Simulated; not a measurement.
Reaction (substitution at a C–C bond): `O=CC(F)(F)Cl` + `O=CO` → `O=COC=O` + `FC(F)Cl`

Computed with an electronic-structure code on PBE0-D4/def2-TZVP structures; ΔE is electronic, products minus reactants. CBS: MP2 limit from def2 TZ/QZ plus the TZ coupled-cluster correction, frozen cores. This one scheme is used for every species. Functionals use def2-TZVPP. Each species was taken in one conformer, which may not be the lowest.

(1) Is it downhill or uphill in electronic energy at CCSD(T)/CBS, and by how much? (An estimate is asked.)

(2) What do these levels give: PBE-D4, BLYP-D4, PBE-QIDH, MP2/def2-SVP, CCSD/def2-TZVPP, CCSD(T)/def2-TZVPP? (An estimate is asked.)

Largest T1 diagnostic among the species: 0.017.

Results:

(1) The program gave: Nearly level: ΔE = -0.02 eV.

(2) Computed: PBE-D4 -0.06, BLYP-D4 -0.09, PBE-QIDH -0.06, MP2/def2-SVP -0.09, CCSD/def2-TZVPP -0.05, CCSD(T)/def2-TZVPP -0.05 eV.

Leaving LDA and LC-ωPBE aside and taking each functional with its dispersion term where it has one, the values, not all of them listed here, spread over 0.06 eV, from B2PLYP to B97M-V. LDA lies +0.04 eV from PBE without D4. In def2-TZVPP, CCSD(T) changes the Hartree–Fock value by +0.09 eV (the triples alone add −0.00 eV) and MP2 changes it by +0.09 eV.

Wall-clock times of runs on species here (5 to 7 atoms): BLYP-D4/def2-TZVPP single point (4 runs), 1.2 to 9.1 s each; PBE0-D4/def2-TZVP vibrational analysis (4 runs), 28 s to 3.4 min each. They ran on 2 to 4 threads of various AMD EPYC, Arm Neoverse and Intel Xeon processors (where recorded). Some hosts were shared with other jobs. The program was a development build.
